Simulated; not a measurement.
# One shape, several levels: singlet [SiPH4]−

We compute a comparison of 6 runs (B2PLYP/STO-3G, CAM-B3LYP/STO-3G, PBE0/STO-3G, revPBE/STO-3G, wB97X/STO-3G, CCSD(T)/STO-3G) of singlet [SiPH4]−. 

The results are computed with an electronic-structure code.

### Step 1. The molecule

The species is [SiPH4]− (6 atoms), meant as a singlet with charge -1. As SMILES of the parent species, `[SiH2]P`. The coordinates come from a GFN2-xTB relaxation. This is one conformer, not always the lowest. That shape belongs to the parent species and isn't relaxed for this state.

Bond lengths: Si1–P2 2.220 Å, Si1–H3 1.467 Å, Si1–H4 1.466 Å, P2–H5 1.384 Å, P2–H6 1.384 Å. Angles: Si1–P2–H5 96.4°, Si1–P2–H6 96.4°, P2–Si1–H3 109.7°, P2–Si1–H4 109.7°, H5–P2–H6 92.6°, H3–Si1–H4 109.1°.

### Step 2. A single-point energy at B2PLYP/STO-3G (run 1)

input.yaml

```yaml
basis:
  gaussian: {orbitals: STO-3G}
crystal:
  periodic: [false, false, false]
  atoms:
    - {symbol: Si, position_ang: [0.127020, -0.986120, -0.104660]}
    - {symbol: P, position_ang: [-0.338670, 1.170000, 0.142220]}
    - {symbol: H, position_ang: [-0.300620, -1.724700, 1.087920]}
    - {symbol: H, position_ang: [-0.579260, -1.514310, -1.276300]}
    - {symbol: H, position_ang: [0.434680, 1.617150, -0.915300]}
    - {symbol: H, position_ang: [0.656850, 1.437980, 1.066130]}
total_charge: -1
hamiltonian: {xc: {name: B2PLYP}}
correlation: {frozen_orbitals: {H: 0, P: 5, Si: 5}}
accuracy: high
```

Started as:

```
dft run input.yaml --threads 1 --pin off --max-ram 2610MiB --events-out events.jsonl --progress --plain --runs-dir runs
```

What it wrote:

```text
Warning: RAYON_NUM_THREADS=1 ignored (pool sized by the plan → 1); use --threads N
Functional definition: B2PLYP
  name "B2PLYP"
  parameter a = 0.53
  parameter c = 0.27
  exchange = (1 - a)*b88_x + a*exact_x
  correlation = (1 - c)*lyp_c + c*(mp2_os + mp2_ss)
391 factors; integrals over basis functions are off by at most 2.7e-9 eV
mean field evaluation 1: about -17018.8423 eV, gradient 1.0e1 eV
mean field evaluation 2: about -17018.8449 eV, gradient 1.0e1 eV
mean field evaluation 4: about -17019.4079 eV, gradient 4.7e-1 eV
mean field evaluation 8: about -17019.4092 eV, gradient 4.3e-3 eV
mean field evaluation 16: about -17019.4092 eV, gradient 1.2e-8 eV
mean field -17019.40920395 eV, -625.4517520752 hartree, gradient 1.2e-8 eV, S^2 0.000000; 0 other end points of the search recorded, 0 dependent functions left out
10 core orbitals not correlated: weight in the atoms' cores, before any rotation towards them, 1.000 or more for the frozen orbitals, at most 0.000 for the correlated occupied ones
reference -17019.40922244 eV, -625.4517527547 hartree; 7, 7 occupied and 5, 5 virtual orbitals, 391 factors
second order -2.22969219 eV of doubles, -0.00000000 eV of singles
Total energy: -17020.01123933 eV, -625.4738764673 hartree
```

Run time: 1.3 s. Hardware: 1 thread of AMD EPYC 9R14 (Zen 4), shared host; peak memory 0.12 GiB.

### Step 3. A single-point energy at CAM-B3LYP/STO-3G (run 2)

molecule.yaml

```yaml
crystal:
  periodic: [false, false, false]
  atoms:
    - {symbol: Si, position_ang: [0.127020, -0.986120, -0.104660]}
    - {symbol: P, position_ang: [-0.338670, 1.170000, 0.142220]}
    - {symbol: H, position_ang: [-0.300620, -1.724700, 1.087920]}
    - {symbol: H, position_ang: [-0.579260, -1.514310, -1.276300]}
    - {symbol: H, position_ang: [0.434680, 1.617150, -0.915300]}
    - {symbol: H, position_ang: [0.656850, 1.437980, 1.066130]}
basis:
  gaussian:
    orbitals: STO-3G
total_charge: -1
hamiltonian:
  xc: {name: CAM-B3LYP}
accuracy: high
```

Started as:

```
dft run molecule.yaml --threads 1 --pin off --max-ram 2610MiB --events-out events.jsonl --progress --plain --runs-dir runs
```

What it wrote:

```text
Warning: RAYON_NUM_THREADS=1 ignored (pool sized by the plan → 1); use --threads N
Functional definition: CAM-B3LYP
  name "CAM-B3LYP"
  parameter alpha = 0.19
  parameter beta = 0.46
  parameter omega = 0.33/bohr
  parameter ac = 0.81
  exchange = (1 - alpha - beta)*b88_x + beta*b88_x_sr(omega) + alpha*exact_x + beta*exact_x_lr(omega)
  correlation = (1 - ac)*vwn5_c + ac*lyp_c
391 factors; integrals over basis functions are off by at most 2.7e-9 eV
173 factors; integrals over basis functions are off by at most 1.5e-9 eV
mean field evaluation 1: about -17027.0101 eV, gradient 1.1e1 eV
mean field evaluation 2: about -17027.5643 eV, gradient 4.3e0 eV
mean field evaluation 4: about -17027.6400 eV, gradient 1.1e-1 eV
mean field evaluation 8: about -17027.6118 eV, gradient 4.0e-4 eV
mean field evaluation 16: about -17027.6118 eV, gradient 1.7e-8 eV
mean field -17027.61181039 eV, -625.7531923019 hartree, gradient 1.7e-8 eV, S^2 0.000000; 0 other end points of the search recorded, 0 dependent functions left out
reference -17027.61182434 eV, -625.7531928148 hartree; 17, 17 occupied and 5, 5 virtual orbitals, 391 factors
Total energy: -17027.61182434 eV, -625.7531928148 hartree
```

It took 0.99 s on 1 thread of AMD EPYC 9R14 (Zen 4), shared host; peak memory 0.12 GiB.

### Step 4. The energy at PBE0/STO-3G (run 3)

job.yaml

```yaml
crystal:
  periodic: [false, false, false]
  atoms:
    - {symbol: Si, position_ang: [0.127020, -0.986120, -0.104660]}
    - {symbol: P, position_ang: [-0.338670, 1.170000, 0.142220]}
    - {symbol: H, position_ang: [-0.300620, -1.724700, 1.087920]}
    - {symbol: H, position_ang: [-0.579260, -1.514310, -1.276300]}
    - {symbol: H, position_ang: [0.434680, 1.617150, -0.915300]}
    - {symbol: H, position_ang: [0.656850, 1.437980, 1.066130]}
basis:
  gaussian: {orbitals: STO-3G}
accuracy: high
hamiltonian: {xc: pbe0}
total_charge: -1
```

Started as:

```
dft run job.yaml --threads 1 --pin off --max-ram 2610MiB --events-out events.jsonl --progress --plain --runs-dir runs
```

What it wrote:

```text
Warning: RAYON_NUM_THREADS=1 ignored (pool sized by the plan → 1); use --threads N
Functional definition: PBE0
  name "PBE0"
  parameter a = 0.25
  parameter kappa = 0.804
  parameter beta = 0.06672455060314922
  exchange = (1 - a)*pbe_x(kappa = kappa, mu = beta*pi^2/3) + a*exact_x
  correlation = pbe_c(beta = beta)
391 factors; integrals over basis functions are off by at most 2.7e-9 eV
mean field evaluation 1: about -17021.2735 eV, gradient 1.3e1 eV
mean field evaluation 2: about -17021.7825 eV, gradient 8.4e0 eV
mean field evaluation 4: about -17022.0926 eV, gradient 1.2e-1 eV
mean field evaluation 8: about -17022.0698 eV, gradient 1.2e-4 eV
mean field evaluation 16: about -17022.0698 eV, gradient 8.7e-9 eV
mean field -17022.06976927 eV, -625.5495260475 hartree, gradient 8.7e-9 eV, S^2 0.000000; 0 other end points of the search recorded, 0 dependent functions left out
reference -17022.06977071 eV, -625.5495261003 hartree; 17, 17 occupied and 5, 5 virtual orbitals, 391 factors
Total energy: -17022.06977071 eV, -625.5495261003 hartree
```

Run time: 0.83 s. Hardware: 1 thread of AMD EPYC 9R14 (Zen 4), shared host; peak memory 0.12 GiB.

Runs 4 to 5 aren't shown in full; the table further down has their settings and results.

### Step 5. The energy at CCSD(T)/STO-3G (run 6)

Edit job.yaml of step 4 so:

```diff
@@ -10,5 +10,12 @@
 basis:
-  gaussian: {orbitals: STO-3G}
+  gaussian:
+    orbitals: STO-3G
+total_charge: -1
+magnetization:
+  spin_polarized: false
+correlation:
+  method: ccsd_t
+  frozen_orbitals: {H: 0, P: 5, Si: 5}
 accuracy: high
-hamiltonian: {xc: pbe0}
-total_charge: -1
+scf:
+  omitted_lower_state_checks: [cluster_reference, increment]
```

Started as:

```
dft run job.yaml --threads 1 --pin off --max-ram 2610MiB --events-out events.jsonl --progress --plain --runs-dir runs
```

What it wrote, shortened:

```text
Warning: RAYON_NUM_THREADS=1 ignored (pool sized by the plan → 1); use --threads N
Functional definition: HF
  name "HF"
[...]
391 factors; integrals over basis functions are off by at most 2.7e-9 eV
[...]
mean field -16996.07332007 eV, -624.5941741604 hartree, gradient 3.4e-8 eV, S^2 0.000000; 0 other end points of the search recorded, 0 dependent functions left out
10 core orbitals not correlated: weight in the atoms' cores, before any rotation towards them, 1.000 or more for the frozen orbitals, at most 0.000 for the correlated occupied ones
reference -16996.07332007 eV, -624.5941741604 hartree; 7, 7 occupied and 5, 5 virtual orbitals, 391 factors
second order -1.71538539 eV of doubles, -0.00000000 eV of singles
cycle   1  -2.22114081 eV  change   -5.1e-1 eV  update   6.0e-2
[...]
cycle  18  -2.49616288 eV  change   -1.3e-9 eV  update  8.9e-10
perturbative correction -0.01222700 eV, -0.0004493338 hartree
Total energy: -16998.58170995 eV, -624.6863557880 hartree
Checks for a lower state left out: cluster_reference, increment
```

Wall time 0.16 s (1 thread of AMD EPYC 9R14 (Zen 4), shared host).

### Step 6. All runs side by side

| run | level | frozen core orbitals | energy (Eh) | wall time |
| --- | --- | --- | --- | --- |
| 1 | B2PLYP/STO-3G | 10 | -625.473876 | 1.3 s |
| 2 | CAM-B3LYP/STO-3G | – | -625.753193 | 0.99 s |
| 3 | PBE0/STO-3G | – | -625.549526 | 0.83 s |
| 4 | revPBE/STO-3G | – | -625.663154 | 0.84 s |
| 5 | wB97X/STO-3G | – | -625.784263 | 3.6 s |
| 6 | CCSD(T)/STO-3G | 10 | -624.686356 | 0.16 s |

### Step 7. Outcome

```
                                           quantity          value
                                run 6: total energy  -624.68636 Eh
run 6: correlation energy (10 core orbitals frozen)      -92.2 mEh
                              run 6: (T) correction      -0.45 mEh
                               run 6: T1 diagnostic          0.007
```

Totals of different functionals can't be ranked against each other. In runs 1, 2, 3, 4, 5, 6 the basis is minimal, so dipoles, gaps and forces are rough. All runs together took 7.8 s, the longest 3.6 s.
